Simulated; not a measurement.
Reaction (isomerisation): `CC1=C(F)CC1` → `C#CC(C)(C)F`

Computed with an electronic-structure code on PBE0-D4/def2-TZVP structures; ΔE is electronic, products minus reactants. CCSD(T)/CBS is the MP2 limit (def2-TZVPP, def2-QZVPP) plus CCSD(T) − MP2 in def2-TZVPP, frozen cores. DFT in def2-TZVPP.

`CC1=C(F)CC1`:

Z-matrix (Å, degrees):
```
C
C 1 1.477
H 1 1.091 2 111.2
H 1 1.095 2 111.1 3 -120.5
H 1 1.095 2 111.1 3 120.6
C 2 1.330 1 136.9 3 -0.1
C 2 1.517 1 132.5 3 179.9
C 6 1.488 2 98.3 1 -180.0
F 6 1.329 2 132.8 1 0.0
H 7 1.093 2 115.3 1 64.4
H 7 1.093 2 115.3 1 -64.4
H 8 1.093 6 116.2 2 114.6
H 8 1.093 6 116.2 2 -114.6
```

`C#CC(C)(C)F`:

```xyz
13

C    -0.130   -1.915   -1.617
C    -0.154   -0.897   -0.984
C    -0.166    0.329   -0.185
C    -1.019    0.156    1.058
C     1.247    0.780    0.136
F    -0.757    1.336   -0.956
H    -0.115   -2.814   -2.187
H    -0.608   -0.631    1.693
H    -2.037   -0.115    0.779
H    -1.037    1.093    1.618
H     1.760    0.023    0.730
H     1.209    1.713    0.701
H     1.807    0.941   -0.786
```

Question: Is it downhill or uphill in electronic energy at CCSD(T)/CBS, and by how much? (Estimate.)

Answer: the program gave: Uphill: ΔE = +28.1 kJ/mol.

Question: What do these levels give: PBE-D4, r2SCAN-D4, B97M-V, PBE0-D4, CAM-B3LYP-D4, ωB97X-V, r2SCANh, BHLYP, CCSD(T)/def2-SVP, HF/def2-TZVPP, SCS-MP2/def2-TZVPP, HF/CBS(def2)? (Estimate.)

Answer: Computed: PBE-D4 62.0, r2SCAN-D4 45.7, B97M-V 48.2, PBE0-D4 65.1, CAM-B3LYP-D4 35.1, ωB97X-V 46.7, r2SCANh 48.2, BHLYP 34.3, CCSD(T)/def2-SVP 35.1, HF/def2-TZVPP 18.5, SCS-MP2/def2-TZVPP 23.1, HF/CBS(def2) 18.9 kJ/mol.

Question: What do rigid-rotor, harmonic-oscillator terms from PBE0-D4/def2-TZVP frequencies (298.15 K, 1 bar) make of the CCSD(T)/CBS value? (Best estimate.)

Answer: The calculation gave: ΔZPE = -7.2 kJ/mol, ΔH = +23.3 kJ/mol, ΔS = 12 J/(mol·K), ΔG = +19.7 kJ/mol.

Largest T1 diagnostic among the species: 0.011.

In def2-TZVPP, CCSD(T) changes the Hartree–Fock value by +11.2 kJ/mol (the triples alone add +0.7 kJ/mol) and MP2 changes it by +9.7 kJ/mol. From BLYP to BHLYP (50 % exact exchange), in def2-TZVPP and without D4, ΔE moves by +5.7 kJ/mol. Leaving LDA and LC-ωPBE aside and taking each functional with its dispersion term where it has one, the values, not all of them listed here, spread over 37.8 kJ/mol, from B2PLYP to HSE06-D4. LDA lies +17.6 kJ/mol from PBE without D4.

Wall times of runs on species here (13 atoms): LC-wPBE/def2-TZVPP single point (2 runs), 1.7 to 1.8 s each; PBE-D4/def2-TZVPP single point (2 runs), 1.7 to 2.9 s each; r2SCAN-D4/def2-TZVPP single point (2 runs), 2.5 to 5.5 s each; B3LYP-D4/def2-TZVPP single point (2 runs), 3.2 to 5.5 s each; PBE0-D4/def2-TZVP relaxation (2 runs), 15 to 76 s each; CCSD(T)/def2-TZVPP single point (2 runs), 2.6 to 5.1 min each. They ran on 4 threads of Arm Neoverse V1 or Intel Xeon 6975P-C (where recorded). Some hosts were shared, and the program was a development build.
